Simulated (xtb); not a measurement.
xtb input:

```bash
xtb mol.xyz --gfn 2 --ohess tight --chrg 0 --uhf 1
```
mol.xyz:
```
8

O      0.48224703     1.77748545    -0.02410584
C      0.11158203     0.62188910    -0.05116381
N      1.06445282    -0.39911732    -0.10491160
C     -1.31307239     0.19071779    -0.03221626
H      0.78530601    -1.29572323     0.12948112
H     -1.51862916    -0.53770490    -0.79009276
H     -1.61106278    -0.22391071     0.92206403
H      2.03970075    -0.16538872     0.02629342
```

**Question.** Which total energy does the run end on?

**Answer.** -13.22702 Eh (GFN2-xTB).
